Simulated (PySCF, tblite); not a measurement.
# CH₂BrF: bond homolysis, part 3 of 3

tblite 0.8.0 and PySCF 2.14.0. Atoms count from 0.

### Step 18. Single point (CHBrF radical): TPSS-D3(BJ)/def2-TZVPP

Geometry: PBE0-D3(BJ)/def2-SVP.

The job: settings as JSON, then the geometry in Å.

```
{"job": {"kind": "sp", "xc": "TPSS", "basis": "def2-TZVPP", "d3": "d3bj", "grid": 3}, "charge": 0, "multiplicity": 2}
F      0.134572     0.623849    -1.031285
C      0.127179    -0.031331     0.111480
Br    -1.446633     0.091997     1.105600
H      1.063887     0.019559     0.678811
```

The program printed:

```text
coarse grid: 20288 points
cycle   1  E = -2712.5858547678  dE = -7.509e-01  |g| = 3.942e-01  |ddm| = 1.309e+00
cycle   2  E = -2712.4939005062  dE =  9.195e-02  |g| = 6.583e-01  |ddm| = 4.467e-01
cycle   3  E = -2712.6131090061  dE = -1.192e-01  |g| = 1.485e-01  |ddm| = 3.612e-01
cycle   4  E = -2712.6196339707  dE = -6.525e-03  |g| = 1.456e-02  |ddm| = 7.446e-02
cycle   5  E = -2712.6197004932  dE = -6.652e-05  |g| = 7.015e-03  |ddm| = 2.093e-02
cycle   6  E = -2712.6197239044  dE = -2.341e-05  |g| = 2.681e-03  |ddm| = 8.201e-03
cycle   7  E = -2712.6197265187  dE = -2.614e-06  |g| = 1.787e-03  |ddm| = 3.800e-03
final grid: 58616 points
cycle   8  E = -2712.6196833930  dE =  4.998e-06  |g| = 3.619e-03  |ddm| = 4.530e-03
cycle   9  E = -2712.6196612170  dE =  2.218e-05  |g| = 7.435e-03  |ddm| = 9.107e-03
cycle  10  E = -2712.6196902981  dE = -2.908e-05  |g| = 1.769e-04  |ddm| = 6.068e-03
cycle  11  E = -2712.6196903107  dE = -1.261e-08  |g| = 3.627e-05  |ddm| = 1.779e-04
cycle  12  E = -2712.6196903117  dE = -1.022e-09  |g| = 1.914e-05  |ddm| = 6.042e-05
converged SCF energy = -2712.6196903117
```

Wall time 13 s (1 thread of Arm Neoverse V1, shared host).

### Step 19. Single point (H radical): TPSS-D3(BJ)/def2-TZVPP

Geometry: atom.

The job: settings as JSON, then the geometry in Å.

```
{"job": {"kind": "sp", "xc": "TPSS", "basis": "def2-TZVPP", "d3": "d3bj", "grid": 3}, "charge": 0, "multiplicity": 2}
H      0.000000     0.000000     0.000000
```

The program printed:

```text
coarse grid: 2472 points
cycle   1  E = -0.4970386491  dE = -5.170e-02  |g| = 4.283e-02  |ddm| = 3.591e-01
cycle   2  E = -0.4998953024  dE = -2.857e-03  |g| = 3.053e-03  |ddm| = 1.314e-01
cycle   3  E = -0.4999097583  dE = -1.446e-05  |g| = 4.054e-05  |ddm| = 8.829e-03
cycle   4  E = -0.4999097611  dE = -2.745e-09  |g| = 6.917e-06  |ddm| = 1.256e-04
final grid: 9808 points
cycle   5  E = -0.4999097612  dE = -5.455e-11  |g| = 9.681e-07  |ddm| = 2.171e-05
converged SCF energy = -0.4999097612
```

Run time: 0.12 s. Hardware: 1 thread of Arm Neoverse V1, shared host.

### Step 20. Bond homolysis: TPSS-D3(BJ)/def2-TZVPP

This step combines the energies above: geometries from PBE0-D3(BJ)/def2-SVP, zero-point and thermal terms from PBE0-D3(BJ)/def2-SVP.

The job: settings as JSON, then the geometry in Å.

```
{"job": {"kind": "bd", "cap": 8, "geom": {"xc": "PBE0", "basis": "def2-SVP", "d3": "d3bj", "grid": 1}, "hess": 1, "level": {"xc": "TPSS", "basis": "def2-TZVPP", "d3": "d3bj", "grid": 3}}, "charge": 0, "multiplicity": 1}
F     -0.019713     1.268969    -0.543910
C      0.143505     0.013064    -0.100025
Br    -1.320120    -0.519799     1.052774
H      0.150940    -0.691973    -0.942851
H      1.059117    -0.063703     0.502263
```

Output (the driver's rows laid out field by field):

```text
homolysis bond by bond, TPSS-D3(BJ)/def2-TZVPP // PBE0-D3(BJ)/def2-SVP

row 1
  atoms                   0 1
  elements                F C
  length                  1.342
  fragments               formula F, charge 0, multiplicity 2, smiles [F], kept yes, pieces 1; formula CH2Br, charge 0, multiplicity 2, smiles [CH2]Br, kept yes, pieces 1, point_group Cs, largest_spin C 0.953
  electronic              466.4
  zero_kelvin             444.39
  enthalpy                450.77
  free_energy             406.44

row 2
  atoms                   1 2
  elements                C Br
  length                  1.9378
  fragments               formula CH2F, charge 0, multiplicity 2, smiles [CH2]F, kept yes, pieces 1, point_group Cs, largest_spin C 0.943; formula Br, charge 0, multiplicity 2, smiles [Br], kept yes, pieces 1
  electronic              310.3
  zero_kelvin             295.06
  enthalpy                300.22
  free_energy             259.0

row 3
  atoms                   1 3
  elements                C H
  length                  1.0989
  fragments               formula CHBrF, charge 0, multiplicity 2, smiles F[CH]Br, kept yes, pieces 1, point_group C1, largest_spin C 0.825; formula H, charge 0, multiplicity 2, smiles [H], kept yes, pieces 1
  electronic              432.91
  zero_kelvin             397.22
  enthalpy                403.41
  free_energy             368.08
```

Run time: 38 s. Hardware: 1 thread of Arm Neoverse V1, shared host.

Some single points behind these values are not shown above.

Dissociation energies (kJ/mol, gas phase, 298 K for the thermal columns):

```csv
bond,fragments,electronic,enthalpy,free energy
F0–C1,[F] + [CH2]Br,466.4,450.8,406.4
C1–Br2,[CH2]F + [Br],310.3,300.2,259.0
C1–H3,F[CH]Br + [H],432.9,403.4,368.1
```

### Step 21. Single point (CH2BrF): B3LYP/def2-TZVP

Geometry: PBE0-D3(BJ)/def2-SVP.

The job: settings as JSON, then the geometry in Å.

```
{"job": {"kind": "sp", "xc": "B3LYP", "basis": "def2-TZVP", "grid": 2}, "charge": 0, "multiplicity": 1}
F     -0.019713     1.268969    -0.543910
C      0.143505     0.013064    -0.100025
Br    -1.320120    -0.519799     1.052774
H      0.150940    -0.691973    -0.942851
H      1.059117    -0.063703     0.502263
```

The program printed:

```text
coarse grid: 22760 points
cycle   1  E = -2713.3464847848  dE = -8.307e-01  |g| = 5.502e-01  |ddm| = 1.705e+00
cycle   2  E = -2713.2856323199  dE =  6.085e-02  |g| = 8.215e-01  |ddm| = 6.410e-01
cycle   3  E = -2713.3866342381  dE = -1.010e-01  |g| = 9.947e-02  |ddm| = 4.047e-01
cycle   4  E = -2713.3877795863  dE = -1.145e-03  |g| = 1.025e-02  |ddm| = 4.713e-02
cycle   5  E = -2713.3877847970  dE = -5.211e-06  |g| = 5.550e-03  |ddm| = 9.106e-03
cycle   6  E = -2713.3877918215  dE = -7.025e-06  |g| = 1.480e-03  |ddm| = 4.497e-03
final grid: 46632 points
cycle   7  E = -2713.3878041350  dE =  6.143e-07  |g| = 2.259e-03  |ddm| = 2.698e-03
cycle   8  E = -2713.3878025289  dE =  1.606e-06  |g| = 3.516e-03  |ddm| = 4.011e-03
cycle   9  E = -2713.3878052259  dE = -2.697e-06  |g| = 7.308e-05  |ddm| = 2.442e-03
cycle  10  E = -2713.3878052268  dE = -8.349e-10  |g| = 1.088e-05  |ddm| = 5.230e-05
converged SCF energy = -2713.3878052268
```

Run time: 2.8 s. Hardware: 1 thread of Arm Neoverse V1, shared host.

### Step 22. Single point (F radical): B3LYP/def2-TZVP

Geometry: atom.

The job: settings as JSON, then the geometry in Å.

```
{"job": {"kind": "sp", "xc": "B3LYP", "basis": "def2-TZVP", "grid": 2}, "charge": 0, "multiplicity": 2}
F      0.000000     0.000000     0.000000
```

The program printed:

```text
coarse grid: 1088 points
cycle   1  E = -99.7646745086  dE = -8.746e-02  |g| = 1.208e-01  |ddm| = 4.761e-01
cycle   2  E = -99.7683502036  dE = -3.676e-03  |g| = 2.085e-02  |ddm| = 5.210e-02
cycle   3  E = -99.7684159639  dE = -6.576e-05  |g| = 1.718e-02  |ddm| = 1.587e-02
cycle   4  E = -99.7684936653  dE = -7.770e-05  |g| = 2.070e-03  |ddm| = 7.620e-03
cycle   5  E = -99.7684952721  dE = -1.607e-06  |g| = 1.945e-04  |ddm| = 1.248e-03
final grid: 11608 points
cycle   6  E = -99.7701523388  dE = -9.566e-07  |g| = 2.491e-04  |ddm| = 1.298e-03
cycle   7  E = -99.7701523414  dE = -2.581e-09  |g| = 1.922e-04  |ddm| = 1.521e-04
cycle   8  E = -99.7701523507  dE = -9.328e-09  |g| = 3.328e-05  |ddm| = 8.986e-05
converged SCF energy = -99.7701523507
```

It took 0.17 s on 1 thread of Arm Neoverse V1, shared host.

### Step 23. Single point (CH2Br radical): B3LYP/def2-TZVP

Geometry: PBE0-D3(BJ)/def2-SVP.

The job: settings as JSON, then the geometry in Å.

```
{"job": {"kind": "sp", "xc": "B3LYP", "basis": "def2-TZVP", "grid": 2}, "charge": 0, "multiplicity": 2}
C      0.176818    -0.274580    -0.001072
Br    -1.353819    -0.425914     1.010901
H      0.143055    -0.620795    -1.033636
H      1.086026     0.066685     0.492735
```

The program printed:

```text
coarse grid: 17456 points
cycle   1  E = -2613.4325721503  dE = -1.004e+00  |g| = 2.323e-01  |ddm| = 1.152e+00
cycle   2  E = -2613.4352979053  dE = -2.726e-03  |g| = 1.927e-01  |ddm| = 1.839e-01
cycle   3  E = -2613.4419232991  dE = -6.625e-03  |g| = 4.698e-02  |ddm| = 1.185e-01
cycle   4  E = -2613.4430886407  dE = -1.165e-03  |g| = 1.705e-02  |ddm| = 4.767e-02
cycle   5  E = -2613.4432738168  dE = -1.852e-04  |g| = 3.943e-03  |ddm| = 1.602e-02
cycle   6  E = -2613.4432844006  dE = -1.058e-05  |g| = 1.055e-03  |ddm| = 5.787e-03
cycle   7  E = -2613.4432857039  dE = -1.303e-06  |g| = 2.671e-04  |ddm| = 1.925e-03
final grid: 35032 points
cycle   8  E = -2613.4433006786  dE = -5.065e-08  |g| = 2.294e-04  |ddm| = 5.195e-04
cycle   9  E = -2613.4433006516  dE =  2.697e-08  |g| = 3.540e-04  |ddm| = 4.635e-04
cycle  10  E = -2613.4433007150  dE = -6.339e-08  |g| = 3.543e-05  |ddm| = 2.621e-04
cycle  11  E = -2613.4433007161  dE = -1.055e-09  |g| = 1.852e-05  |ddm| = 4.930e-05
converged SCF energy = -2613.4433007161
```

Wall time 2.8 s (1 thread of Arm Neoverse V1, shared host).

### Step 24. Single point (CH2F radical): B3LYP/def2-TZVP

Geometry: PBE0-D3(BJ)/def2-SVP.

The job: settings as JSON, then the geometry in Å.

```
{"job": {"kind": "sp", "xc": "B3LYP", "basis": "def2-TZVP", "grid": 2}, "charge": 0, "multiplicity": 2}
F      0.163041     1.289606    -0.675657
C      0.248580     0.058296    -0.193791
H     -0.006031    -0.740175    -0.895333
H      0.949156    -0.071528     0.634608
```

The program printed:

```text
coarse grid: 3416 points
cycle   1  E = -139.1115760676  dE =  7.310e-02  |g| = 2.800e-01  |ddm| = 9.935e-01
cycle   2  E = -139.0745511285  dE =  3.702e-02  |g| = 4.586e-01  |ddm| = 3.354e-01
cycle   3  E = -139.1356073054  dE = -6.106e-02  |g| = 3.084e-02  |ddm| = 2.121e-01
cycle   4  E = -139.1359661615  dE = -3.589e-04  |g| = 6.858e-03  |ddm| = 2.101e-02
cycle   5  E = -139.1359940574  dE = -2.790e-05  |g| = 3.180e-03  |ddm| = 6.981e-03
cycle   6  E = -139.1359997274  dE = -5.670e-06  |g| = 8.833e-04  |ddm| = 3.124e-03
final grid: 33560 points
cycle   7  E = -139.1356167785  dE = -2.054e-05  |g| = 2.142e-03  |ddm| = 1.111e-02
cycle   8  E = -139.1356163860  dE =  3.926e-07  |g| = 2.423e-03  |ddm| = 2.985e-03
cycle   9  E = -139.1356188647  dE = -2.479e-06  |g| = 4.902e-04  |ddm| = 1.440e-03
cycle  10  E = -139.1356189333  dE = -6.859e-08  |g| = 9.140e-05  |ddm| = 2.662e-04
cycle  11  E = -139.1356189381  dE = -4.745e-09  |g| = 1.797e-05  |ddm| = 8.790e-05
converged SCF energy = -139.1356189381
```

Wall time 1.2 s (1 thread of Arm Neoverse V1, shared host).

### Step 25. Single point (CHBrF radical): B3LYP/def2-TZVP

Geometry: PBE0-D3(BJ)/def2-SVP.

The job: settings as JSON, then the geometry in Å.

```
{"job": {"kind": "sp", "xc": "B3LYP", "basis": "def2-TZVP", "grid": 2}, "charge": 0, "multiplicity": 2}
F      0.134572     0.623849    -1.031285
C      0.127179    -0.031331     0.111480
Br    -1.446633     0.091997     1.105600
H      1.063887     0.019559     0.678811
```

The program printed:

```text
coarse grid: 20288 points
cycle   1  E = -2712.6821191912  dE = -7.407e-01  |g| = 3.766e-01  |ddm| = 1.292e+00
cycle   2  E = -2712.6215359019  dE =  6.058e-02  |g| = 5.728e-01  |ddm| = 4.133e-01
cycle   3  E = -2712.7190239556  dE = -9.749e-02  |g| = 8.733e-02  |ddm| = 2.679e-01
cycle   4  E = -2712.7209767663  dE = -1.953e-03  |g| = 1.204e-02  |ddm| = 4.078e-02
cycle   5  E = -2712.7210495598  dE = -7.279e-05  |g| = 5.285e-03  |ddm| = 1.958e-02
cycle   6  E = -2712.7210651225  dE = -1.556e-05  |g| = 2.571e-03  |ddm| = 6.118e-03
cycle   7  E = -2712.7210689570  dE = -3.835e-06  |g| = 1.081e-03  |ddm| = 3.397e-03
final grid: 41264 points
cycle   8  E = -2712.7210984602  dE =  2.672e-07  |g| = 1.577e-03  |ddm| = 2.168e-03
cycle   9  E = -2712.7210969362  dE =  1.524e-06  |g| = 2.487e-03  |ddm| = 3.062e-03
cycle  10  E = -2712.7210995449  dE = -2.609e-06  |g| = 1.210e-04  |ddm| = 1.804e-03
cycle  11  E = -2712.7210995529  dE = -8.036e-09  |g| = 4.725e-05  |ddm| = 1.423e-04
converged SCF energy = -2712.7210995529
```

Run time: 4.8 s. Hardware: 1 thread of Arm Neoverse V1, shared host.

### Step 26. Single point (H radical): B3LYP/def2-TZVP

Geometry: atom.

The job: settings as JSON, then the geometry in Å.

```
{"job": {"kind": "sp", "xc": "B3LYP", "basis": "def2-TZVP", "grid": 2}, "charge": 0, "multiplicity": 2}
H      0.000000     0.000000     0.000000
```

The program printed:

```text
coarse grid: 624 points
cycle   1  E = -0.4977225483  dE = -6.598e-02  |g| = 5.443e-02  |ddm| = 3.822e-01
cycle   2  E = -0.5022096003  dE = -4.487e-03  |g| = 2.510e-03  |ddm| = 1.474e-01
cycle   3  E = -0.5022154604  dE = -5.860e-06  |g| = 3.408e-04  |ddm| = 6.379e-03
final grid: 5376 points
cycle   4  E = -0.5021763485  dE = -1.596e-07  |g| = 6.613e-05  |ddm| = 8.705e-04
cycle   5  E = -0.5021763509  dE = -2.379e-09  |g| = 8.064e-06  |ddm| = 1.084e-04
converged SCF energy = -0.5021763509
```

Run time: 0.05 s. Hardware: 1 thread of Arm Neoverse V1, shared host.

### Step 27. Bond homolysis: B3LYP/def2-TZVP

This step combines the energies above: geometries from PBE0-D3(BJ)/def2-SVP, zero-point and thermal terms from PBE0-D3(BJ)/def2-SVP.

The job: settings as JSON, then the geometry in Å.

```
{"job": {"kind": "bd", "cap": 8, "geom": {"xc": "PBE0", "basis": "def2-SVP", "d3": "d3bj", "grid": 1}, "hess": 1, "level": {"xc": "B3LYP", "basis": "def2-TZVP"}}, "charge": 0, "multiplicity": 1}
F     -0.019713     1.268969    -0.543910
C      0.143505     0.013064    -0.100025
Br    -1.320120    -0.519799     1.052774
H      0.150940    -0.691973    -0.942851
H      1.059117    -0.063703     0.502263
```

Output (the driver's rows laid out field by field):

```text
homolysis bond by bond, B3LYP/def2-TZVP // PBE0-D3(BJ)/def2-SVP

row 1
  atoms                   0 1
  elements                F C
  length                  1.342
  fragments               formula F, charge 0, multiplicity 2, smiles [F], kept yes, pieces 1; formula CH2Br, charge 0, multiplicity 2, smiles [CH2]Br, kept yes, pieces 1, point_group Cs, largest_spin C 0.949
  electronic              457.76
  zero_kelvin             435.76
  enthalpy                442.14
  free_energy             397.8

row 2
  atoms                   1 2
  elements                C Br
  length                  1.9378
  fragments               formula CH2F, charge 0, multiplicity 2, smiles [CH2]F, kept yes, pieces 1, point_group Cs, largest_spin C 0.943; formula Br, charge 0, multiplicity 2, smiles [Br], kept yes, pieces 1
  electronic              291.98
  zero_kelvin             276.73
  enthalpy                281.89
  free_energy             240.67

row 3
  atoms                   1 3
  elements                C H
  length                  1.0989
  fragments               formula CHBrF, charge 0, multiplicity 2, smiles F[CH]Br, kept yes, pieces 1, point_group C1, largest_spin C 0.834; formula H, charge 0, multiplicity 2, smiles [H], kept yes, pieces 1
  electronic              431.97
  zero_kelvin             396.29
  enthalpy                402.48
  free_energy             367.14
```

It took 13 s on 1 thread of Arm Neoverse V1, shared host.

Some single points behind these values are not shown above.

Dissociation energies (kJ/mol, gas phase, 298 K for the thermal columns):

```csv
bond,fragments,electronic,enthalpy,free energy
F0–C1,[F] + [CH2]Br,457.8,442.1,397.8
C1–Br2,[CH2]F + [Br],292.0,281.9,240.7
C1–H3,F[CH]Br + [H],432.0,402.5,367.1
```

### Step 28. Results

The summary covers parts 1 to 3.

| quantity | value |
| --- | --- |
| strongest single infrared mode (GFN2-xTB) | 1072 cm⁻¹, 156 km/mol |
| zero-point energy (GFN2-xTB) | 18.0 kcal/mol |
| point group | Cs |
| rotational constants (main isotopes) | 41.03, 3.75, 3.51 GHz |
| bond enthalpy (ΔH), F0–C1 (M06-2X/def2-TZVP) | 461.8 kJ/mol |
| bond enthalpy (ΔH), C1–Br2 (M06-2X/def2-TZVP) | 295.5 kJ/mol |
| bond enthalpy (ΔH), C1–H3 (M06-2X/def2-TZVP) | 411.4 kJ/mol |
| bond enthalpy (ΔH), F0–C1 (TPSS-D3(BJ)/def2-TZVPP) | 450.8 kJ/mol |
| bond enthalpy (ΔH), C1–Br2 (TPSS-D3(BJ)/def2-TZVPP) | 300.2 kJ/mol |
| bond enthalpy (ΔH), F0–C1 (B3LYP/def2-TZVP) | 442.1 kJ/mol |
| bond enthalpy (ΔH), C1–Br2 (B3LYP/def2-TZVP) | 281.9 kJ/mol |

All 9 modes are real, so the xTB geometry is a minimum. The strongest single mode, at 1072 cm⁻¹, moves mainly C1 and F0. Unscaled tight-binding wavenumbers are off by several per cent, some by more. Its intensities can rank the bands wrongly. Relaxing lowered the energy by 0.009 eV in 6 steps; the close pair that moved most is C1–Br2, from 1.947 to 1.938 Å (PBE0/def2-SVP). Steps that list no spin-orbit terms leave them out, which matters at and beside the heavy atoms. At M06-2X/def2-TZVP the bond enthalpy (ΔH) runs from 295.5 kJ/mol (C1–Br2) to 461.8 kJ/mol (F0–C1). At TPSS-D3(BJ)/def2-TZVPP the bond enthalpy (ΔH) runs from 300.2 kJ/mol (C1–Br2) to 450.8 kJ/mol (F0–C1). At B3LYP/def2-TZVP the bond enthalpy (ΔH) runs from 281.9 kJ/mol (C1–Br2) to 442.1 kJ/mol (F0–C1).
